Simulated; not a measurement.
```yaml
crystal:
  periodic: [false, false, false]
  atoms:
    - {symbol: N, position_ang: [-1.286748, -0.249631, 0.196212]}
    - {symbol: C, position_ang: [-0.096423, 0.217719, 0.554976]}
    - {symbol: S, position_ang: [0.255436, 0.948752, 1.981055]}
    - {symbol: C, position_ang: [0.989171, 0.035986, -0.470865]}
    - {symbol: F, position_ang: [0.524853, -0.595792, -1.614590]}
    - {symbol: H, position_ang: [-1.413813, -0.685836, -0.702632]}
    - {symbol: H, position_ang: [-2.059995, -0.162197, 0.833590]}
    - {symbol: H, position_ang: [1.790688, -0.568621, -0.042754]}
    - {symbol: H, position_ang: [1.385432, 1.013320, -0.751991]}
basis:
  gaussian: {orbitals: STO-3G}
hamiltonian: {xc: {name: PBE0}}
charge: 1
output: {forces: true}
```

```sh
$ dft run in.yaml --threads 2 --pin off --events-out ev --progress --plain --max-ram 4352MiB
```

Output, abridged:

```
Error: YAML parse error: error: line 16 column 1: unknown field `charge`, expected one of crystal, accuracy, basis, kpoints, hamiltonian, magnetization, projection, total_charge, correlation, batch, efield, external_charges, scf, relax, neb, saddle, md, ramp, phonons, dielectric, real_time, elastic, magnetic_configurations, gw, evaluate, workflow, output, checkpoint, execution
14 |   gaussian: {orbitals: STO-3G}
15 | hamiltonian: {xc: {name: PBE0}}
16 | charge: 1
17 | output: {forces: true}
```

**Question.** What is wrong with this run?

**Answer.** The input holds a key that doesn't belong there. The program refused the input.
